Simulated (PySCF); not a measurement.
## Spin–spin coupling constants

Geometry:
```csv
atom,x (Å),y (Å),z (Å)
C1,-0.189,0.495,-1.349
C2,-0.097,-0.045,0.084
C3,0.783,-1.293,0.111
C4,0.494,1.025,1.001
N5,-1.403,-0.416,0.625
H6,0.800,0.768,-1.752
H7,-0.827,1.393,-1.386
H8,-0.629,-0.260,-2.022
H9,0.839,-1.697,1.132
H10,1.803,-1.071,-0.239
H11,0.369,-2.079,-0.543
H12,0.563,0.647,2.031
H13,-0.142,1.926,1.011
H14,1.497,1.329,0.665
H15,-2.024,0.392,0.607
H16,-1.837,-1.116,0.025
```

Indirect spin–spin couplings were computed at B3LYP/pcJ-1 (spin–dipole term only in couplings to heteroatoms) (PySCF) on a PBE0-D3(BJ)/def2-SVP structure, for the isolated molecule, without vibrational or relativistic corrections. Couplings are averaged over pairs made equivalent by symmetry, fast rotation or ring inversion, so a value needn't be that of the named pair in this geometry, while other rotamers aren't included; one pair stands for each set, and the list holds those of at least 1.5 Hz over up to four bonds.

Isotopes: 13C, 1H, 15N.

```tsv
pair	bonds	J (Hz)
C1, C2	1	38.0
C1, H6	1	131.8
C2, N5	1	?
N5, H15	1	?
C1, C3	2	3.2
C1, N5	2	-2.9
C2, H6	2	-3.3
C2, H15	2	-2.2
H6, H7	2	?
H15, H16	2	-10.4
C1, H9	3	?
C1, H15	3	4.7
N5, H6	3	-2.5
```

Q: Estimate the withheld couplings, with signs.

A: 
- 1J(C2,N5) = -3.6 Hz (bond length 1.462 Å)
- 1J(N5,H15) = -62.8 Hz (bond length 1.020 Å)
- 2J(H6,H7) = -13.4 Hz
- 3J(C1,H9) = 4.6 Hz (mean over equivalent pairs that range from 1.2 to 9.8 Hz in this conformer)

Run time: the B3LYP/pcJ-1 indirect spin-spin coupling run behind this (16 atoms in its input) took 23 s (wall time) on one thread (processor not recorded).
